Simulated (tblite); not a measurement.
H$_{6}$Si$_{2}$, triplet, at the geometry of the source list (a higher spin typed on purpose: for a closed-shell molecule this is an excited state); IPEA1-xTB run with tblite.

Input for tblite:
```
$ tblite run mol.xyz --method ipea1 --charge 0 --spin 2 --json tblite.json --no-restart

# file mol.xyz
8

Si    -1.14690000     0.11660000    -0.01720000
Si     1.14690000    -0.11660000     0.01720000
H     -1.78900000    -0.78290000    -0.98080000
H     -1.56870000     1.47340000    -0.37910000
H     -1.76070000    -0.17030000     1.28310000
H      1.56870000    -1.47340000     0.37910000
H      1.78900000     0.78290000     0.98080000
H      1.76070000     0.17030000    -1.28310000
```

What the program printed (banner, timings and long lists left out):

```
xTB calculator
 | screened Coulomb repulsion
 | Coulomb electrostatics
 |  * isotropic Klopman-Ohno-Mataga-Nishimoto electrostatics
 |  * onsite third-order electrostatics
 | DFT-D3(BJ) dispersion correction

halogen bonding energy    0.0000000000000E+00 Eh
repulsion energy          7.8786182344219E-02 Eh
dispersion energy        -2.0486244236240E-03 Eh
number of electrons       1.4000000000000E+01 e
integral cutoff           4.0000000000000E+01 bohr

------------------------------------------------------------
  cycle        total energy    energy error   density error
------------------------------------------------------------
      1     -6.991203368285  -7.0679409E+00   3.4920450E-01
      2     -6.997624174214  -6.4208059E-03   2.0602455E-01
      3     -6.997602100806   2.2073408E-05   1.6588236E-02
      4     -6.997768732672  -1.6663187E-04   8.3476002E-04
      5     -6.997769697875  -9.6520348E-07   3.8235109E-04
      6     -6.997769827634  -1.2975831E-07   5.0043713E-06
------------------------------------------------------------

electronic energy        -7.0745073855543E+00 Eh
total energy             -6.9977698276337E+00 Eh

Post processing:
 | Mayer-Wiberg bond orders

[Info] JSON dump of results written to 'tblite.json'
```
